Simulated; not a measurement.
The first iterations of a band of CH$_{4}$BF (7 atoms, charge 0, multiplicity 1).

Method: RKS r2SCAN-D4/def2-TZVP.

```yaml
movable_images: 7
climbing_image: yes
spring: 5.0 eV/Å²
optimiser: quadratic models (default)
start_path: through a guess of the saddle point
force_threshold: 0.03 eV/Å
iteration_limit: 60
end_points: relaxed
```

Initial state:

```xyz
7
Properties=species:S:1:pos:R:3
B -0.740 0.020 -0.449
F -0.920 -0.812 -1.473
C 0.583 -0.011 0.363
H 1.293 -0.767 0.025
H -1.649 0.768 -0.211
H 0.367 -0.171 1.425
H 1.065 0.973 0.320
```

Final state:

```xyz
7
Properties=species:S:1:pos:R:3
B -0.890 0.721 0.216
F 0.385 -1.629 -1.524
C 0.376 0.374 0.634
H 0.275 -0.969 -0.856
H -1.967 0.987 -0.165
H 0.547 -0.339 1.437
H 1.274 0.857 0.258
```

| iteration | highest image above the first end (eV) | largest band force component (eV/Å) |
| --- | --- | --- |
| 1 | 4.005 | 5.579 |
| 2 | 3.877 | 2.217 |
| 3 | 3.729 | 1.525 |
| 4 | 3.621 | 1.037 |
| 5 | 3.613 | 2.687 |
| 6 | 3.606 | 0.444 |
| 7 | 3.725 | 3.919 |
| 8 | 3.653 | 1.394 |
| 9 | 3.727 | 1.430 |

Q: Does the band converge within its limit, and where does its top end?

A: The forces met the threshold. It ended after 27 iterations with the highest image 3.641 eV above the first end. Neighbouring images differ by up to 1.8 eV, so the band resolves the path poorly. A vibrational analysis at the climbing image gives one clearly imaginary mode, 613i cm⁻¹: a first-order saddle point. The orbitals stay closed-shell, which can raise the energy where a bond breaks towards radicals; this wasn't checked here.

Run time: 5 min on 4 threads of Arm Neoverse N1, on a shared host, peak memory 0.18 GiB.
